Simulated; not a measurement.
Candidate structures of BaF2, relaxed level by level: BaF2 (P6₃/mmc, No. 194, 6 atoms in the cell; start mp-8644; a measured phase of this formula has another space group); BaF2 (Pnma, No. 62, 12 atoms in the cell; start mp-555585; a measured phase of this formula has another space group); fluorite BaF2. Levels: PBE (plane waves, PAW), PBE-D3(BJ) (plane waves, PAW), r²SCAN (PAW), r²SCAN+rVV10 (plane waves, PAW).

Question: Which structure has the lowest energy at each level, and how far above it lie the others?

Answer: Lowest: PBE, fluorite BaF2; PBE-D3(BJ), fluorite BaF2; r²SCAN, fluorite BaF2; r²SCAN+rVV10, fluorite BaF2 (within 10 meV/atom of BaF2 (Pnma, No. 62, 12 atoms in the cell; start mp-555585; a measured phase of this formula has another space group), too close to call). Energies above the lowest of these candidates, meV/atom:

```csv
structure,PBE,PBE-D3(BJ),r²SCAN,r²SCAN+rVV10
fluorite BaF2,0,0,0,0
"BaF2 (Pnma, No. 62, 12 atoms in the cell; start mp-555585; a measured phase of this formula has another space group)",41,27,20,5
"BaF2 (P6₃/mmc, No. 194, 6 atoms in the cell; start mp-8644; a measured phase of this formula has another space group)",137,114,95,70
```

Fluorite BaF2, built from the CaF2 prototype, is the phase found at ambient conditions. The Pnma (cotunnite-type) and P6₃/mmc (Ni2In-type) structures are known as high-pressure phases; the energies here are at zero pressure.

Static-lattice energies; zero-point and thermal terms are left out and can matter where two structures lie this close, and other structures than these can lie lower.

Note: the relaxation could not lower the start's symmetry, so the cell can be a saddle point above a distorted one.

A start named mp-… is a Materials Project structure, which need not be a measured phase.
